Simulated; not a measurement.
Program: an electronic-structure code.

The input (input.yaml):

```yaml
crystal:
  periodic: [false, false, false]
  atoms:
    - { symbol: C, position_ang: [-0.566879, 0.203781, -0.436902] }
    - { symbol: B, position_ang: [0.53873, -0.199684, 0.376499] }
    - { symbol: F, position_ang: [0.615978, -0.02257, 1.755443] }
    - { symbol: H, position_ang: [-0.61337, 0.056511, -1.529228] }
    - { symbol: H, position_ang: [-1.4852, 0.700133, -0.073872] }
    - { symbol: H, position_ang: [1.510741, -0.738172, -0.09194] }
total_charge: -1
magnetization:
  spin_polarized: true
basis:
  gaussian: { orbitals: STO-3G }
hamiltonian:
  xc: pbe
md:
  timestep: 0.5
  n_steps: 25
  ensemble: nvt_langevin
  initial_velocities: maxwell_boltzmann
  seed: 524124
```

Launched with:

```bash
$ dft run input.yaml --threads 1 --pin off --max-ram 2048MiB --backend cpu --events-out ev --progress --plain --runs-dir out
```

Problem. What does the program answer?

Solution. The input was rejected before any iteration.

```
Error: invalid value for `md.temperature`: is required — the nvt_* ensembles, npt_langevin and the maxwell_boltzmann velocity draw need a target temperature in K
```

Run time: the PBE/STO-3G dynamics run behind this (6 atoms in its input) lasted 0.03 s of wall time on one thread of Arm Neoverse N1. The host was shared, so the time is rough. The program was a development build.
